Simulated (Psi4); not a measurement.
# SiH3O (SMILES O[SiH2]) at UPBE/def2-SVP (sweep point 7)

Aim: the vertical ionisation energy of SiH3O at UPBE/def2-SVP (sweep point 7), from 2 runs. 

The calculation is run with Psi4 1.11.

4 further runs of the same task are left out: 4 set aside as unsound or not needed.

## 1. The structure to begin with

SiH3O: 5 atoms, total charge 0, spin state doublet. SMILES: `O[SiH2]`. The shape is that of a GFN2-xTB optimisation. This is one conformer, not always the lowest.

Bond lengths: O1–Si2 1.639 Å, O1–H3 0.952 Å, Si2–H4 1.458 Å, Si2–H5 1.448 Å. Angles: O1–Si2–H4 110.9°, O1–Si2–H5 101.7°, Si2–O1–H3 122.7°, H4–Si2–H5 117.6°.

## 2. A single-point energy at UPBE/def2-SVP (sweep point 7)

File job.in:

```
memory 1600 MB

molecule {
  0 2
  O      0.557310    -0.433760     0.798460
  Si     0.001930     0.341950    -0.533940
  H      0.725690    -1.370660     0.814800
  H     -1.244820    -0.253580    -1.000760
  H     -0.040110     1.716040    -0.078560
  symmetry c1
}

set globals {
  basis                def2-SVP
  reference            uks
  puream               true
  scf_type             pk
  dft_radial_points    150
  dft_spherical_points 974
  maxiter              150
}

energy("pbe")
```

Run with:

```bash
$ psi4 -i job.in -o job.out -n 1
```

job.out:

```text
[...]
  Running in c1 symmetry.
[...]
  Nuclear repulsion =   58.013667488630723
[...]
  Multiplicity = 2
[...]
  Nalpha       = 13
  Nbeta        = 12
[...]
    Number of basis functions: 47
[...]
   @UKS iter   1:  -365.90135795805867   -1.14408e-01   1.49425e-02 ADIIS/DIIS
[...]
   @UKS iter   9:  -366.10103700112364   -3.46296e-09   3.86077e-07 DIIS
[...]
   @S^2 Observed:                7.512214568E-01
[...]
    Orbital Energies [Eh]
    ---------------------
    Alpha Occupied:
       1A    -65.412264     2A    -18.763287     3A     -5.067688
       4A     -3.484208     5A     -3.482696     6A     -3.479722
       7A     -0.910211     8A     -0.520799     9A     -0.410488
      10A     -0.339608    11A     -0.318329    12A     -0.278343
      13A     -0.159721
    Alpha Virtual:
      14A     -0.012332    15A      0.049118    16A      0.065871
      17A      0.086027    18A      0.155560    19A      0.280518
      20A      0.331023    21A      0.370833    22A      0.412768
      23A      0.423607    24A      0.468272    25A      0.482254
[...]
  @UKS Final Energy:  -366.10103700112364
   => Energetics <=
    Nuclear Repulsion Energy =             58.0136674886307233
    One-Electron Energy =                -621.6147258839939695
    Two-Electron Energy =                 227.8994269060037254
    DFT Exchange-Correlation Energy =     -30.3994055117641651
    Empirical Dispersion Energy =           0.0000000000000000
    VV10 Nonlocal Energy =                  0.0000000000000000
    Total Energy =                       -366.1010370011236432
[...]
 Multipole Moments:
 ------------------------------------------------------------------------------------
     Multipole            Electronic (a.u.)      Nuclear  (a.u.)        Total (a.u.)
 ------------------------------------------------------------------------------------
 L = 1.  Multiply by 2.5417464519 to convert [e a0] to [Debye]
 Dipole X            :          1.0245273           -1.0292716           -0.0047443
 Dipole Y            :         -0.4443245           -0.0729633           -0.5172879
 Dipole Z            :          0.0243010           -0.1087869           -0.0844859
 Magnitude           :                                                    0.5241632
[...]
```

Wall time 43 s (1 thread of AMD EPYC, shared host); peak memory 1.1 GiB.

## 3. The singlet cation

File calc.dat:

```
memory 1600 mb

molecule {
  1 1
  O      0.557310    -0.433760     0.798460
  Si     0.001930     0.341950    -0.533940
  H      0.725690    -1.370660     0.814800
  H     -1.244820    -0.253580    -1.000760
  H     -0.040110     1.716040    -0.078560
  units angstrom
  symmetry c1
}

set reference rks
set puream true
set scf_type pk
set dft_radial_points 150
set dft_spherical_points 974

energy("pbe/def2-SVP")
print_variables()
```

Run with:

```bash
$ psi4 -i calc.dat -o calc.out -n 1
```

calc.out:

```text
[...]
  Running in c1 symmetry.
[...]
  Nuclear repulsion =   58.013667488630723
[...]
  Multiplicity = 1
[...]
  Nalpha       = 12
  Nbeta        = 12
[...]
    Number of basis functions: 47
[...]
   @RKS iter   1:  -365.62384962995100    1.63100e-01   1.41341e-02 DIIS/ADIIS
[...]
   @RKS iter   9:  -365.80937850794612   -6.32735e-09   3.08003e-07 DIIS
[...]
    Orbital Energies [Eh]
    ---------------------
    Doubly Occupied:
       1A    -65.740096     2A    -19.047658     3A     -5.391244
       4A     -3.811633     5A     -3.804578     6A     -3.800520
       7A     -1.180530     8A     -0.790427     9A     -0.680153
      10A     -0.605457    11A     -0.586408    12A     -0.542755
[...]
  @RKS Final Energy:  -365.80937850794612
   => Energetics <=
    Nuclear Repulsion Energy =             58.0136674886307233
    One-Electron Energy =                -614.3140224437490815
    Two-Electron Energy =                 220.5715892518447845
    DFT Exchange-Correlation Energy =     -30.0806128046725512
    Empirical Dispersion Energy =           0.0000000000000000
    VV10 Nonlocal Energy =                  0.0000000000000000
    Total Energy =                       -365.8093785079461213
[...]
 Multipole Moments:
 ------------------------------------------------------------------------------------
     Multipole            Electronic (a.u.)      Nuclear  (a.u.)        Total (a.u.)
 ------------------------------------------------------------------------------------
 L = 1.  Multiply by 2.5417464519 to convert [e a0] to [Debye]
 Dipole X            :          0.9316724           -1.0292716           -0.0975992
 Dipole Y            :         -0.1392829           -0.0729633           -0.2122463
 Dipole Z            :         -0.9395877           -0.1087869           -1.0483746
 Magnitude           :                                                    1.0740873
[...]
```

Run time: 26 s. Hardware: 1 thread of AMD EPYC, shared host; peak memory 1.1 GiB.

## 4. Summary of results

Level: UPBE/def2-SVP (sweep point 7).

```
                                          quantity          value
                       doublet SiH3O: total energy  -366.10104 Eh
                      doublet SiH3O: dipole moment         1.33 D
 doublet SiH3O: HOMO energy (highest over α and β)       -4.35 eV
  doublet SiH3O: LUMO energy (lowest over α and β)       -2.66 eV
                               doublet SiH3O: ⟨S²⟩          0.751
                      singlet cation: total energy  -365.80938 Eh
                       singlet cation: HOMO energy      -14.77 eV
                       singlet cation: LUMO energy      -11.37 eV
                     singlet cation: HOMO–LUMO gap        3.40 eV
vertical ionisation energy (to the singlet cation)       7.936 eV
```

**Reading.** Removing an electron at fixed nuclei costs 7.94 eV (183 kcal/mol). Only the singlet of the ionised species was computed; a triplet could lie lower.
